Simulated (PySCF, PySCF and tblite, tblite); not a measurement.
# C₄H₇NS: a path driven as rotation about a bond, and NMR exchange, part 2 of 2

PySCF and tblite. Atoms count from 0.

## 8. Shieldings, saddle of leg 1: PBE0/pcSseg-1

What the job is given:

```
{"job": {"kind": "nmr", "xc": "PBE0", "basis": "pcSseg-1", "pop": false}, "charge": 0, "multiplicity": 1}
C     -2.088866     0.594494     0.116943
N     -0.963309    -0.268511    -0.120366
C      0.294609     0.139064    -0.232452
C      1.380660    -0.735293    -0.558705
C      2.452388    -0.428158     0.213295
S      1.990884     0.573511     1.513597
H     -2.444441     0.498149     1.145894
H     -2.905747     0.338698    -0.560388
H     -1.794331     1.627769    -0.053987
H     -1.128546    -1.259554    -0.005528
H      0.441277     1.209566    -0.267725
H      1.296421    -1.521258    -1.291771
H      3.468999    -0.768479     0.101194
```

What it wrote:

```text
coarse grid: 11376 points
cycle   1  E = -608.9820091764  dE =  8.701e-01  |g| = 4.051e-01  |ddm| = 3.309e+00
cycle   2  E = -608.7945331881  dE =  1.875e-01  |g| = 8.653e-01  |ddm| = 1.908e+00
cycle   3  E = -609.0392600998  dE = -2.447e-01  |g| = 1.691e-01  |ddm| = 1.345e+00
cycle   4  E = -609.0459482940  dE = -6.688e-03  |g| = 6.138e-02  |ddm| = 2.360e-01
cycle   5  E = -609.0469537984  dE = -1.006e-03  |g| = 2.289e-02  |ddm| = 9.634e-02
cycle   6  E = -609.0470744960  dE = -1.207e-04  |g| = 4.364e-03  |ddm| = 2.540e-02
cycle   7  E = -609.0470791841  dE = -4.688e-06  |g| = 1.663e-03  |ddm| = 5.855e-03
final grid: 105176 points
cycle   8  E = -609.0824378212  dE = -1.269e-05  |g| = 1.051e-02  |ddm| = 2.632e-02
cycle   9  E = -609.0823438833  dE =  9.394e-05  |g| = 2.032e-02  |ddm| = 3.478e-02
cycle  10  E = -609.0824667012  dE = -1.228e-04  |g| = 2.270e-03  |ddm| = 2.781e-02
cycle  11  E = -609.0824682800  dE = -1.579e-06  |g| = 3.692e-04  |ddm| = 2.956e-03
cycle  12  E = -609.0824683113  dE = -3.129e-08  |g| = 1.560e-04  |ddm| = 4.742e-04
cycle  13  E = -609.0824683175  dE = -6.210e-09  |g| = 4.544e-05  |ddm| = 1.850e-04
cycle  14  E = -609.0824683184  dE = -9.433e-10  |g| = 1.037e-05  |ddm| = 1.118e-04
converged SCF energy = -609.0824683184

GIAO shielding tensors (ppm)
atom      isotropic    diamagn.    paramagn.     s11        s22        s33       span
  0 C      149.974     243.509     -93.535    129.510    132.430    187.982     58.472
  1 N      134.756     324.981    -190.224     50.956    161.743    191.570    140.614
  2 C       46.688     250.174    -203.485    -48.964     66.768    122.262    171.226
  3 C       73.016     253.942    -180.926     -9.141     92.020    136.169    145.310
  4 C       -3.217     258.385    -261.602   -140.245    -35.379    165.972    306.217
  5 S      -71.321    1057.345   -1128.666  -1236.570    198.259    824.348   2060.918
  6 H       28.339      27.504       0.836     24.002     26.367     34.649     10.646
  7 H       28.553      27.031       1.522     23.896     26.675     35.087     11.190
  8 H       28.506      28.387       0.119     25.465     27.548     32.507      7.042
  9 H       27.220      33.730      -6.509     20.419     28.561     32.681     12.262
 10 H       23.628      30.021      -6.393     20.830     23.156     26.897      6.066
 11 H       26.269      31.753      -5.484     22.232     25.953     30.622      8.389
 12 H       23.148      30.121      -6.973     20.387     23.721     25.336      4.949
```

Run time: 8.9 s. Hardware: 1 thread of Intel Xeon 6975P-C, shared host; peak memory 0.73 GiB.

This run: HOMO -5.16 eV, LUMO -1.26 eV; dipole 5.82 D.

## 9. Shieldings, end: PBE0/pcSseg-1

What the job is given:

```
{"job": {"kind": "nmr", "xc": "PBE0", "basis": "pcSseg-1", "pop": false}, "charge": 0, "multiplicity": 1}
C     -1.949198     0.562691     0.429069
N     -0.939078    -0.389400     0.017308
C      0.290292     0.142222    -0.337526
C      1.421655    -0.802534    -0.600939
C      2.310334    -0.376075     0.293038
S      1.403736     0.908882     1.077954
H     -2.868952     0.028472     0.655539
H     -2.133364     1.256155    -0.391288
H     -1.637592     1.139252     1.309287
H     -0.849059    -1.153570     0.677954
H      0.179529     0.941959    -1.071215
H      1.456561    -1.582560    -1.337885
H      3.316680    -0.654862     0.538429
```

What it wrote:

```text
coarse grid: 11376 points
cycle   1  E = -609.0258706100  dE =  8.607e-01  |g| = 3.170e-01  |ddm| = 3.334e+00
cycle   2  E = -609.0325568860  dE = -6.686e-03  |g| = 3.007e-01  |ddm| = 6.494e-01
cycle   3  E = -609.0536454357  dE = -2.109e-02  |g| = 4.397e-02  |ddm| = 2.806e-01
cycle   4  E = -609.0539806420  dE = -3.352e-04  |g| = 2.043e-02  |ddm| = 5.248e-02
cycle   5  E = -609.0540743268  dE = -9.368e-05  |g| = 4.932e-03  |ddm| = 2.324e-02
cycle   6  E = -609.0540781172  dE = -3.790e-06  |g| = 2.580e-03  |ddm| = 6.583e-03
final grid: 105176 points
cycle   7  E = -609.0904356561  dE = -2.586e-05  |g| = 8.520e-03  |ddm| = 2.837e-02
cycle   8  E = -609.0904184721  dE =  1.718e-05  |g| = 1.169e-02  |ddm| = 1.854e-02
cycle   9  E = -609.0904538054  dE = -3.533e-05  |g| = 1.049e-03  |ddm| = 1.269e-02
cycle  10  E = -609.0904540938  dE = -2.884e-07  |g| = 1.978e-04  |ddm| = 1.321e-03
cycle  11  E = -609.0904541017  dE = -7.925e-09  |g| = 4.992e-05  |ddm| = 1.742e-04
cycle  12  E = -609.0904541021  dE = -3.901e-10  |g| = 3.051e-05  |ddm| = 7.212e-05
converged SCF energy = -609.0904541021

GIAO shielding tensors (ppm)
atom      isotropic    diamagn.    paramagn.     s11        s22        s33       span
  0 C      149.171     244.867     -95.697    125.223    136.066    186.223     61.000
  1 N      191.785     320.485    -128.701    165.071    183.492    226.791     61.721
  2 C      101.696     244.758    -143.062     56.406    115.633    133.050     76.644
  3 C       58.442     252.609    -194.167    -24.452     71.328    128.451    152.903
  4 C       33.007     259.649    -226.642    -74.131     24.479    148.673    222.804
  5 S      288.919    1056.073    -767.154    -18.203    391.909    493.052    511.255
  6 H       28.839      27.803       1.036     24.459     26.517     35.541     11.082
  7 H       29.142      28.685       0.457     25.395     26.928     35.102      9.707
  8 H       29.131      28.893       0.239     24.956     28.120     34.318      9.362
  9 H       30.426      33.147      -2.722     22.647     30.821     37.810     15.163
 10 H       26.496      29.610      -3.114     21.954     26.713     30.821      8.868
 11 H       26.320      31.596      -5.276     24.209     24.760     29.991      5.782
 12 H       24.700      31.287      -6.586     23.972     24.279     25.850      1.878
```

Wall time 8.6 s (1 thread of Intel Xeon 6975P-C, shared host); peak memory 0.73 GiB.

Key values: HOMO -5.96 eV, LUMO 0.05 eV; dipole 1.63 D.

## 10. The path in numbers

What the job is given:

```
{"job": {"smiles": "CNC=CC=S", "charge": 0, "mult": 1, "motion": "rotation", "what": "push-pull alkene", "atoms": [2, 3], "drives": [{"terms": [["t", [1, 2, 3, 4], 0.25], ["t", [1, 2, 3, 11], 0.25], ["t", [10, 2, 3, 4], 0.25], ["t", [10, 2, 3, 11], 0.25]], "by": 180, "n": 12}], "study": "path", "level": {"kind": "nmr", "xc": "PBE0", "basis": "pcSseg-1"}, "fields": [80, 300, 700], "first": 3, "seed": 10, "kind": "path"}, "charge": 0, "multiplicity": 1}
C     -2.207185     0.555143     0.137202
N     -1.065545    -0.281985    -0.104348
C      0.200023     0.063092     0.148075
C      1.292234    -0.718526    -0.081791
C      2.598685    -0.286334     0.211732
S      3.009774     1.170129     0.853986
H     -2.895791     0.077175     0.838781
H     -2.745322     0.753718    -0.793370
H     -1.877688     1.501763     0.559903
H     -1.240674    -1.194472    -0.499748
H      0.353135     1.047996     0.570399
H      1.168798    -1.707307    -0.503924
H      3.405166    -0.979905    -0.007743
```

What it wrote:

```text
stationary points (kcal/mol above the start)
  n  kind          group   xTB      DFT    lowest mode
  0  minimum      Cs       0.00     0.00      57.3
  1  saddle       C1      18.35    18.98    -328.2
  2  minimum      C1       7.56    13.69     108.3

GFN2-xTB energies: T/K, barrier G, reaction G (kcal/mol), k forward, k back (1/s)
 150.00    17.94     8.42   4.62e-14     0.0435
 200.00    18.08     8.59   1.48e-07        179
 250.00    18.23     8.77     0.0012   2.76e+04
 298.15    18.40     8.94      0.406   7.31e+05
 350.00    18.58     9.14       36.4   9.22e+06
 400.00    18.76     9.32        934   5.76e+07
 500.00    19.14     9.67   8.98e+04   7.59e+08

PBE0/pcSseg-1 + D3(BJ) energies: T/K, barrier G, reaction G (kcal/mol), k forward, k back (1/s)
 150.00    18.57    14.55   5.52e-15   4.41e+06
 200.00    18.71    14.72      3e-08   1.82e+08
 250.00    18.87    14.90   0.000334   1.76e+09
 298.15    19.03    15.07      0.139    7.8e+09
 350.00    19.21    15.26       14.7   2.49e+10
 400.00    19.40    15.45        421   5.79e+10
 500.00    19.77    15.80   4.75e+04   1.91e+11
```

Barriers by level (kcal/mol; entropies in cal/(mol K)). Zero-point and thermal terms come from xTB in every row. ΔG‡ leaves symmetry out; the rate counts equivalent paths (a factor of 2); effective ΔG‡, where given, is the barrier that would give that rate by Eyring's equation alone:

| level | ΔE‡ | with zero-point | ΔH‡ | ΔS‡ | ΔG‡ (298 K) | ΔE of reaction | k at 298 K (1/s) | effective ΔG‡ |
| --- | --- | --- | --- | --- | --- | --- | --- | --- |
| GFN2-xTB | 18.35 | 17.70 | 17.14 | -4.2 | 18.40 | 7.56 | 0.41 | 17.99 |
| PBE0/pcSseg-1 + D3(BJ) | 18.98 | 18.33 | 17.78 | -4.2 | 19.03 | 13.69 | 0.14 | 18.62 |

Sites that the driver pairs across this motion, and where their lines would merge (no couplings; faster rotations, inversion at nitrogen or exchange between molecules can average them sooner):

| nucleus | sites: shielding (ppm) | proton frequency (MHz) | spread (Hz) | coalescence (K) | lines at 298 K |
| --- | --- | --- | --- | --- | --- |
| 13C | C4: -38.5; C4 (end): 33.0 | 700 | 12588 | not given | – |
| 13C | C2: 33.6; C2 (end): 101.7 | 700 | 11988 | not given | – |
| 15N | N1: 152.3; N1 (end): 191.8 | 700 | 2804 | not given | – |
| 13C | C3: 72.2; C3 (end): 58.4 | 700 | 2429 | not given | – |
| 1H | H12: 21.55; H12 (end): 24.70 | 700 | 2206 | not given | – |
| 1H | H10: 23.43; H10 (end): 26.50 | 700 | 2143 | not given | – |
| 1H | H9: 27.55; H9 (end): 30.43 | 700 | 2017 | not given | – |
| 1H | H11: 25.54; H11 (end): 26.32 | 700 | 548 | not given | – |

A dash: the driver gave no coalescence for this row (it judged the minor form too scarce).

Rows that set an atom against itself at the end compare its shielding in the two forms.

## 11. Summary of results

The summary covers parts 1 to 2.

| quantity | value |
| --- | --- |
| barrier (PBE0/pcSseg-1 + D3(BJ)) | ΔE‡ 19.0, ΔG‡(298 K) 19.0 kcal/mol |
| barrier (GFN2-xTB) | ΔE‡ 18.4 kcal/mol |
| rate at 298 K | 0.14 s⁻¹ |
| end of the path | 13.7 kcal/mol from the start |
| stages that failed or stayed incomplete | 2 |

DFT puts the top 19.0 kcal/mol above the start (xTB: 18.4); the rate from the DFT barrier is 0.14 s⁻¹ at 298 K. An error of 1.4 kcal/mol changes that rate tenfold. Bonds changed along the way.
